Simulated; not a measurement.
Two isomers of C2H5NOS: A = `NC(S)C=O`, B = `N=C(O)CS`.

Gas-phase electronic energies from the program, PBE0-D4/def2-TZVP geometries. CBS: MP2 limit from def2 TZ/QZ plus the TZ coupled-cluster correction, frozen cores. Functionals use def2-TZVPP. B3LYP here is the variant with VWN-RPA as its local correlation; programs differ in this. One conformer a species, not always the lowest.

Question: Which isomer does CCSD(T)/CBS put lower? Give the gap. (An estimate is asked.)

Answer: the program gave: B, by 53.8 kJ/mol.

Question: Give E(B) − E(A) in kJ/mol with B3LYP-D4, B3LYP, ωB97M-V, r2SCAN-D4, CCSD(T)/def2-TZVPP, PBE0-D4, PBE-D4. (Best estimate.)

Answer: the program gave: B3LYP-D4 -53.1, B3LYP -54.0, ωB97M-V -55.3, r2SCAN-D4 -59.0, CCSD(T)/def2-TZVPP -52.9, PBE0-D4 -57.4, PBE-D4 -55.8. None reverses the order clearly.

Largest T1 diagnostic: 0.013.

Wall-clock times of runs on species here: CCSD(T)/def2-TZVPP single point (2 runs), 80 s to 1.9 min each. They ran on 4 threads of AMD EPYC 7B13 or Arm Neoverse V2. Shared hosts; development build.
